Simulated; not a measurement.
Reaction: CHN (methanidylidyneazanium, SMILES [NH+]#[C-]) → CHN (parent SMILES [C-]#[NH+], triplet)
Each species at its own B3LYP-D3(BJ)/def2-TZVP minimum.

Property: adiabatic triplet-singlet gap (0 K, harmonic B3LYP-D3(BJ) zero-point energies), in kcal/mol. UHF or UKS for unpaired electrons; spin-orbit terms are left out. CBS(X,Y): correlation extrapolated as X^-3, Hartree-Fock from the larger set (Q,5: extrapolated as (X+1)exp(-9√X)). A bracket is a step between two methods taken in the basis named. Functionals run without relativity, which enters their misses. '+ core + X2C': CCSD(T) terms for core correlation (cc-pwCVTZ) and scalar relativity (cc-pVTZ-DK). The UHF reference of CHN (parent SMILES [C-]#[NH+], triplet) is spin-contaminated (<S^2> up to 0.31 over the pure value in the sets run). The spin of CHN (parent SMILES [C-]#[NH+], triplet) was assumed, and the state is the lowest solution found for it.

CCSD(T)/CBS(cc-pVQZ,cc-pV5Z) + [CCSDT(Q) - CCSD(T)]/cc-pVTZ + [CCSDTQ - CCSDT(Q)]/cc-pVDZ + core + X2C gives 105.9 kcal/mol.

### Question
How far off this value is PBE/def2-TZVPD, in which direction, and which of these levels come nearer: r2SCAN/def2-TZVPD, B3LYP/def2-TZVPD, PBE0/def2-TZVPD, CCSD(T)/CBS(cc-pVQZ,cc-pV5Z) + core + X2C?

### Answer
PBE gives 99.0 kcal/mol, 6.9 kcal/mol below it. Differences of the others: r2SCAN/def2-TZVPD -9.9; B3LYP/def2-TZVPD -2.2; PBE0/def2-TZVPD -5.6; CCSD(T)/CBS(cc-pVQZ,cc-pV5Z) + core + X2C 1.1 kcal/mol. Nearer than PBE: B3LYP/def2-TZVPD, PBE0/def2-TZVPD, CCSD(T)/CBS(cc-pVQZ,cc-pV5Z) + core + X2C.
